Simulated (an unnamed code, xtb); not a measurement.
# C4H6+: which of two structures lies lower

We compare X, a doublet given by its coordinates, with Y, the doublet with the links of `[CH2]/C=C\[CH2+]`. Both are isolated ions in the gas phase, relaxed with B3LYP-D3(BJ)/6-311G**; the shapes shown needn't be the lowest conformers.

X (Å):

```csv
atom,x (Å),y (Å),z (Å)
C,-0.2694,0.3486,-0.5674
C,-0.9738,-0.0401,0.4957
C,-1.6674,-0.4108,1.5343
C,1.2062,0.5068,-0.6060
H,-0.8369,0.5598,-1.4781
H,-2.3702,-1.2443,1.4775
H,-1.5676,0.1020,2.4930
H,1.6879,0.3124,0.3488
H,1.4529,1.5131,-0.9649
H,1.5919,-0.1827,-1.3728
```

Close contacts (Å): C1–C2 1.33, C1–C4 1.48, C2–C3 1.30, C1–H5 1.09, C3–H6 1.09, C3–H7 1.09, C4–H8 1.09, C4–H9 1.10, C4–H10 1.10.

Y (Å):

```yaml
atoms:
  - { symbol: C, position_ang: [-1.3196, -0.9169, 0.2202] }
  - { symbol: C, position_ang: [-1.0838, 0.4118, -0.0863] }
  - { symbol: C, position_ang: [0.1789, 1.0509, -0.0335] }
  - { symbol: C, position_ang: [1.3665, 0.4433, 0.3342] }
  - { symbol: H, position_ang: [-0.5361, -1.5969, 0.5345] }
  - { symbol: H, position_ang: [-2.3225, -1.3232, 0.1517] }
  - { symbol: H, position_ang: [-1.9290, 1.0198, -0.3930] }
  - { symbol: H, position_ang: [0.2088, 2.1015, -0.3044] }
  - { symbol: H, position_ang: [2.2897, 1.0118, 0.3462] }
  - { symbol: H, position_ang: [1.4304, -0.6004, 0.6201] }
```

Runs give these differences E(Y) − E(X): GFN2-xTB +8.0 kcal/mol; HF/STO-3G −22.1 kcal/mol (at GFN2-xTB geometries); r2SCAN-D4/def2-SVP −13.4 kcal/mol (at GFN2-xTB geometries).

Question: Which of the two would you expect CCSD(T)/def2-SVP electronic energies to favour?

Answer: Structure Y; the calculation gives E(Y) − E(X) = −15.1 kcal/mol.

The same difference at several levels:

```json
{"level": "GFN2-xTB", "geometry": "GFN2-xTB", "E(Y) − E(X) (kcal/mol)": "+8.0", "departure from the last row (kcal/mol)": "+23.0", "job, with rough time for the two": "optimisation"}
{"level": "HF/STO-3G", "geometry": "GFN2-xTB", "E(Y) − E(X) (kcal/mol)": "−22.1", "departure from the last row (kcal/mol)": "−7.1", "job, with rough time for the two": "single point, 0.3 s"}
{"level": "r2SCAN-D4/def2-SVP", "geometry": "GFN2-xTB", "E(Y) − E(X) (kcal/mol)": "−13.4", "departure from the last row (kcal/mol)": "+1.7", "job, with rough time for the two": "single point, 4.6 s"}
{"level": "B3LYP-D3(BJ)/6-311G**", "geometry": "B3LYP-D3(BJ)/6-311G**", "E(Y) − E(X) (kcal/mol)": "−14.1", "departure from the last row (kcal/mol)": "+0.9", "job, with rough time for the two": "optimisation, 72 s"}
{"level": "HF/def2-SVP", "geometry": "B3LYP-D3(BJ)/6-311G**", "E(Y) − E(X) (kcal/mol)": "−21.9", "departure from the last row (kcal/mol)": "−6.8", "job, with rough time for the two": "part of the CCSD(T) run"}
{"level": "MP2/def2-SVP", "geometry": "B3LYP-D3(BJ)/6-311G**", "E(Y) − E(X) (kcal/mol)": "−16.0", "departure from the last row (kcal/mol)": "−0.9", "job, with rough time for the two": "part of the CCSD(T) run"}
{"level": "CCSD(T)/def2-SVP", "geometry": "B3LYP-D3(BJ)/6-311G**", "E(Y) − E(X) (kcal/mol)": "−15.1", "departure from the last row (kcal/mol)": "", "job, with rough time for the two": "single point, 24 s"}
```

GFN2-xTB puts the two in the other order. The largest departure from CCSD(T)/def2-SVP is that of GFN2-xTB, 23.0 kcal/mol. MP2 in a larger basis moves the difference by +0.9 kcal/mol, a step that isn't added because spin contamination makes open-shell MP2 unreliable in this search.

With harmonic frequencies from B3LYP-D3(BJ)/6-311G** (ideal gas, rigid rotor, one conformer each, 298.15 K, 1 atm): the zero-point term adds +2.1 kcal/mol; ΔH is −13.3 and ΔG −12.3 kcal/mol.

Open shells are spin-unrestricted, with notable spin contamination under HF/STO-3G, HF/def2-SVP, MP2/def2-SVP, CCSD(T)/def2-SVP. The correlated steps freeze 4 core orbitals. Mirror images aren't counted in ΔG. Codes used: unnamed code, xtb 6.7.1; the last row on 2 threads of Arm Neoverse V1 on a shared host.
